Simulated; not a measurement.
hcp La (model structure): properties by level of theory

```json
[
 {"level (code)": "LDA", "lattice constant a (Å)": "3.580", "c axis length (Å)": "5.903"},
 {"level (code)": "PBE", "lattice constant a (Å)": "3.782", "c axis length (Å)": "6.106"},
 {"level (code)": "PBE-D3(BJ)", "lattice constant a (Å)": "3.677", "c axis length (Å)": "5.982"},
 {"level (code)": "PBE-D4", "lattice constant a (Å)": "3.710", "c axis length (Å)": "6.030"},
 {"level (code)": "r²SCAN+rVV10", "lattice constant a (Å)": "3.775", "c axis length (Å)": "5.988"}
]
```

The program's density-functional and Hartree–Fock values are scalar-relativistic unless marked +SOC, with PAW data made under PBE.

The computed numbers hold no vibrational or temperature effects.

A model structure was made by putting elements into a prototype or built by hand; this two-layer hcp cell is hypothetical. Lanthanum's stable phase at room temperature is double hcp, which has the same space group (P6₃/mmc) but a four-layer stacking, so its c axis is about twice as long.

The program is a quantum-chemistry and plane-wave code.
